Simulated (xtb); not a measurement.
xtb input (GFN2-xTB) for NO⁻ run as a spin-restricted singlet, with two electrons spread evenly over the degenerate π* pair (the ground state of NO⁻ is a triplet):

```bash
xtb mol.xyz --gfn 2 --sp --chrg -1 --uhf 0
```
mol.xyz:
```
2

N     -0.00000000    -0.00000000    -0.67156643
O      0.00000000     0.00000000     0.58762062
```

End of the output:

```
         :::::::::::::::::::::::::::::::::::::::::::::::::::::
         ::                     SUMMARY                     ::
         :::::::::::::::::::::::::::::::::::::::::::::::::::::
         :: total energy              -7.005789305587 Eh    ::
         :: gradient norm              0.066939716055 Eh/a0 ::
         :: HOMO-LUMO gap              0.000000006919 eV    ::
         ::.................................................::
         :: SCC energy                -7.017328834515 Eh    ::
         :: -> isotropic ES            0.213849512620 Eh    ::
         :: -> anisotropic ES         -0.009947220189 Eh    ::
         :: -> anisotropic XC          0.003075808810 Eh    ::
         :: -> dispersion             -0.000351563400 Eh    ::
         :: repulsion energy           0.011539528928 Eh    ::
         :: add. restraining           0.000000000000 Eh    ::
         :: total charge              -1.000000000000 e     ::
         :::::::::::::::::::::::::::::::::::::::::::::::::::::

           -------------------------------------------------
          |                Property Printout                |
           -------------------------------------------------

    * Orbital Energies and Occupations

         #    Occupation            Energy/Eh            Energy/eV
      -------------------------------------------------------------
         1        2.0000           -0.3804554             -10.3527
         2        2.0000           -0.2736403              -7.4461
         3        2.0000           -0.1926636              -5.2426
         4        2.0000           -0.1926636              -5.2426
         5        2.0000           -0.1317476              -3.5850
         6        1.0000            0.0142915               0.3889 (HOMO)
         7        1.0000            0.0142915               0.3889 (LUMO)
         8                          0.5359414              14.5837
      -------------------------------------------------------------
                  HL-Gap            0.0000000 Eh            0.0000 eV
             Fermi-level            0.0142915 Eh            0.3889 eV

     #   Z          covCN         q      C6AA      α(0)
     1   7 N        0.922    -0.470    32.298     8.212
     2   8 O        0.922    -0.530    24.424     6.628

 Mol. C6AA /au·bohr⁶  :        112.733694
 Mol. C8AA /au·bohr⁸  :       2387.241514
 Mol. α(0) /au        :         14.839995

Wiberg/Mayer (AO) data.
largest (>0.10) Wiberg bond orders for each atom

 ---------------------------------------------------------------------------
     #   Z sym  total        # sym  WBO       # sym  WBO       # sym  WBO
 ---------------------------------------------------------------------------
     1   7 N    1.405 --     2 O    1.405
     2   8 O    1.405 --     1 N    1.405
 ---------------------------------------------------------------------------

Topologies differ in total number of bonds
Note: The following floating-point exceptions are signalling: IEEE_DENORMAL
normal termination of xtb
Writing topology from bond orders to xtbtopo.mol

molecular dipole:
                 x           y           z       tot (Debye)
 q only:        0.000       0.000       0.008
   full:        0.000      -0.000       0.190       0.482
molecular quadrupole (traceless):
                xx          xy          yy          xz          yz          zz
 q only:        0.705       0.000       0.705       0.000       0.000      -1.410
  q+dip:        1.374       0.000       1.374       0.000      -0.000      -2.748
   full:        1.366      -0.000       1.366       0.000      -0.000      -2.732

           -------------------------------------------------
          | TOTAL ENERGY               -7.005789305587 Eh   |
          | GRADIENT NORM               0.066939716055 Eh/α |
          | HOMO-LUMO GAP               0.000000006919 eV   |
           -------------------------------------------------

------------------------------------------------------------------------
------------------------------------------------------------------------
 total:
 SCF:
```
